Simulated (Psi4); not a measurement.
**C3HF3 (3,3,3-trifluoroprop-1-yne): SVWN5/cc-pVDZ**

Aim: the energy change on altering one bond length of C3HF3 (3,3,3-trifluoroprop-1-yne) at SVWN5/cc-pVDZ, from 2 runs. 

Program for the calculation: Psi4 1.11.

4 further runs of the same task are left out: 4 that didn't finish. Runs told in other sessions of the task aren't counted.

## (1) The structure to begin with

The species is C3HF3 (7 atoms), meant as a singlet with charge 0. SMILES: `C#CC(F)(F)F`. The coordinates come from a PBE0-D4/def2-TZVP relaxation.

Bond lengths: C1–C2 1.195 Å, C2–C3 1.461 Å, C3–F4 1.335 Å, C3–F5 1.335 Å, C3–F6 1.335 Å, C1–H7 1.066 Å. Angles: C1–C2–C3 180.0°, C2–C3–F4 111.2°, C2–C3–F5 111.2°, C2–C3–F6 111.2°, F4–C3–F5 107.7°, F4–C3–F6 107.7°, F5–C3–F6 107.7°, C2–C1–H7 180.0°.

## (2) The energy at SVWN5/cc-pVDZ

The input, c3hf3.dat:

```
memory 2200 MB

molecule m {
  C      1.240120    -1.224310     0.056870
  C      0.389860    -0.384860     0.017830
  C     -0.649470     0.641190    -0.029790
  F     -1.829820     0.117340    -0.368360
  F     -0.353670     1.586810    -0.924540
  F     -0.794980     1.236310     1.156350
  H      1.997970    -1.972480     0.091640
  units angstrom
  symmetry c1
}

set {
  basis                cc-pVDZ
  puream               true
  e_convergence        1e-09
  d_convergence        1e-08
  scf_type             pk
  dft_radial_points    99
  dft_spherical_points 590
}

E, wfn = energy("scf", dft_functional={"name": "SVWN5", "x_functionals": {"LDA_X": {}}, "c_functionals": {"LDA_C_VWN": {}}}, return_wfn=True)
print_variables()
```

Started as:

```bash
psi4 -n 1 c3hf3.dat c3hf3.out
```

c3hf3.out:

```text
[...]
  Running in c1 symmetry.
[...]
  Nuclear repulsion =  231.021486174478355
[...]
  Multiplicity = 1
[...]
  Nalpha       = 23
  Nbeta        = 23
[...]
    Number of basis functions: 89
[...]
   @RKS iter   1:  -411.21892152149502   -4.93103e-02   7.19552e-03 ADIIS/DIIS
[...]
   @RKS iter  11:  -411.44912181677807   -3.41061e-13   2.86886e-09 DIIS
[...]
    Orbital Energies [Eh]
    ---------------------
    Doubly Occupied:
       1A    -24.136550     2A    -24.136494     3A    -24.136493
       4A    -10.036215     5A     -9.824307     6A     -9.819072
       7A     -1.218419     8A     -1.124834     9A     -1.124833
      10A     -0.731294    11A     -0.656796    12A     -0.575511
      13A     -0.545262    14A     -0.545261    15A     -0.494317
      16A     -0.412525    17A     -0.412525    18A     -0.377529
      19A     -0.377528    20A     -0.366627    21A     -0.349960
      22A     -0.289612    23A     -0.289612
[...]
  @RKS Final Energy:  -411.44912181677807
   => Energetics <=
    Nuclear Repulsion Energy =            231.0214861744783548
    One-Electron Energy =               -1030.2768734367364232
    Two-Electron Energy =                 432.8150094875015839
    DFT Exchange-Correlation Energy =     -45.0087440420216183
    Empirical Dispersion Energy =           0.0000000000000000
    VV10 Nonlocal Energy =                  0.0000000000000000
    Total Energy =                       -411.4491218167780744
[...]
 Multipole Moments:
 ------------------------------------------------------------------------------------
     Multipole            Electronic (a.u.)      Nuclear  (a.u.)        Total (a.u.)
 ------------------------------------------------------------------------------------
 L = 1.  Multiply by 2.5417464519 to convert [e a0] to [Debye]
 Dipole X            :         -3.2581982            3.8209523            0.5627541
 Dipole Y            :          3.2166255           -3.7721937           -0.5555682
 Dipole Z            :         -0.1493923            0.1752039            0.0258117
 Magnitude           :                                                    0.7912107
[...]
```

Wall time 9.6 s (1 thread of Intel Xeon Platinum 8488C (Sapphire Rapids), shared host); peak memory 0.58 GiB.

## (3) The distorted shape: energy and forces at SVWN5/cc-pVDZ

The input, c3hf3.py:

```python
import psi4

psi4.set_memory(2200000000)
psi4.set_num_threads(1)
psi4.set_output_file('run.log', False)

mol = psi4.geometry("""
0 1
C      1.283771    -1.402836    -0.298953
C      0.433511    -0.563386    -0.337993
C     -0.605819     0.462664    -0.385613
F     -1.786169    -0.061186    -0.724183
F     -0.310019     1.408284    -1.280363
F     -0.794980     1.236310     1.156350
H      2.041621    -2.151006    -0.264183
units angstrom
symmetry c1
no_reorient
no_com
""")

options = {'basis': 'cc-pVDZ', 'puream': True, 'e_convergence': 1e-09, 'd_convergence': 1e-08, 'scf_type': 'pk', 'dft_radial_points': 99, 'dft_spherical_points': 590}
psi4.set_options(options)

E = psi4.gradient('scf', dft_functional={"name": "SVWN5", "x_functionals": {"LDA_X": {}}, "c_functionals": {"LDA_C_VWN": {}}})
print('gradient / Eh bohr^-1')
print(E.np.round(6))
```

Started as:

```bash
python c3hf3.py
```

run.log:

```text
[...]
  Running in c1 symmetry.
[...]
  Nuclear repulsion =  218.459156736790419
[...]
  Multiplicity = 1
[...]
  Nalpha       = 23
  Nbeta        = 23
[...]
    Number of basis functions: 89
[...]
   @RKS iter   1:  -411.15847322011166   -3.26841e-01   7.36502e-03 DIIS/ADIIS
[...]
   @RKS iter  12:  -411.39487609093510   -1.46088e-11   8.12353e-09 DIIS
[...]
    Orbital Energies [Eh]
    ---------------------
    Doubly Occupied:
       1A    -24.167071     2A    -24.167036     3A    -24.067248
       4A    -10.051178     5A     -9.841622     6A     -9.838225
       7A     -1.212894     8A     -1.146385     9A     -0.998032
      10A     -0.745731    11A     -0.670012    12A     -0.575423
      13A     -0.551454    14A     -0.507375    15A     -0.505826
      16A     -0.412807    17A     -0.412187    18A     -0.390243
      19A     -0.357504    20A     -0.315257    21A     -0.307021
      22A     -0.296673    23A     -0.292021
[...]
  @RKS Final Energy:  -411.39487609093510
   => Energetics <=
    Nuclear Repulsion Energy =            218.4591567367904190
    One-Electron Energy =               -1005.4589394855927367
    Two-Electron Energy =                 420.4513498411558885
    DFT Exchange-Correlation Energy =     -44.8464431832886916
    Empirical Dispersion Energy =           0.0000000000000000
    VV10 Nonlocal Energy =                  0.0000000000000000
    Total Energy =                       -411.3948760909350995
[...]
 Multipole Moments:
 ------------------------------------------------------------------------------------
     Multipole            Electronic (a.u.)      Nuclear  (a.u.)        Total (a.u.)
 ------------------------------------------------------------------------------------
 L = 1.  Multiply by 2.5417464519 to convert [e a0] to [Debye]
 Dipole X            :         33.4185234          -32.7113728            0.7071506
 Dipole Y            :        -23.7407355           22.8247131           -0.9160224
 Dipole Z            :         25.9758215          -26.5190955           -0.5432740
 Magnitude           :                                                    1.2783997
[...]
  -Total Gradient:
     Atom            X                  Y                   Z
    ------   -----------------  -----------------  -----------------
       1       -0.021771683647     0.021440901678    -0.001136704943
       2        0.045882642768    -0.050989472887    -0.012935074040
       3        0.004435241116    -0.016490843441    -0.031799082109
       4       -0.011968239791    -0.012787753130    -0.018174746551
       5        0.004768679861     0.003875039153    -0.024481118520
       6       -0.010961891429     0.044507635266     0.088497276072
       7       -0.010398069465     0.010453723527     0.000018490255
[...]
```

Standard output:

```text
gradient / Eh bohr^-1
[[-2.1772e-02  2.1441e-02 -1.1370e-03]
 [ 4.5883e-02 -5.0989e-02 -1.2935e-02]
 [ 4.4350e-03 -1.6491e-02 -3.1799e-02]
 [-1.1968e-02 -1.2788e-02 -1.8175e-02]
 [ 4.7690e-03  3.8750e-03 -2.4481e-02]
 [-1.0962e-02  4.4508e-02  8.8497e-02]
 [-1.0398e-02  1.0454e-02  1.8000e-05]]
```

Run time: 17 s. Hardware: 1 thread of Intel Xeon Platinum 8488C (Sapphire Rapids), shared host; peak memory 0.58 GiB.

## (4) Outcome

Level: SVWN5/cc-pVDZ.

| quantity | value |
| --- | --- |
| first shape: total energy | -411.44912 Eh |
| first shape: dipole moment | 2.01 D |
| first shape: HOMO energy | -7.88 eV |
| first shape: LUMO energy | -1.19 eV |
| first shape: HOMO–LUMO gap | 6.69 eV |
| distorted shape: total energy | -411.39488 Eh |
| distorted shape: dipole moment | 3.25 D |
| distorted shape: HOMO energy | -7.95 eV |
| distorted shape: LUMO energy | -3.05 eV |
| distorted shape: HOMO–LUMO gap | 4.90 eV |
| distorted shape: largest force on an atom | 5.125 eV/Å |
| energy change with the C3–F6 bond stretched from 1.335 to 1.735 Å | 1.476 eV |

With the C3–F6 bond stretched from 1.335 to 1.735 Å the energy rises by 1.48 eV (142 kJ/mol). The first shape isn't relaxed at this level, so the change isn't measured from a minimum. With no_com the log's rotational constants are taken about the origin, not the centre of mass, so they aren't the molecule's.
